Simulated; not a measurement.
# Rock-salt SrTe: smallest direct gap on the k points sampled by level of theory

No measured value is used here.

```tsv
level (code)	value (eV)
LDA+SOC	2.07
PBE	2.44
PBE+SOC	2.19
r²SCAN+SOC	2.61
HSE06+SOC	2.97
Hartree–Fock	___
G0W0@HSE06	___
```

### Question
Some entries are withheld; supply them.

### Answer

- Hartree–Fock, value (eV): 8.79
- G0W0@HSE06, value (eV): 4.14 ± 0.01

Computed values are for a static lattice. Spin–orbit coupling is included only where a level's name says +SOC; with heavier elements it mostly lowers gaps and can invert bands.  A ± on a computed value is a rough bar: the spread of its extrapolation, a floor set from checks against published values, or a statistical error. G0W0@HSE06: GW on a hybrid start was not checked against another program. Values are at the measured cell. Cutoffs and k meshes differ between the levels. The program's density-functional and Hartree–Fock values are scalar-relativistic unless marked +SOC, with PAW data made under PBE.
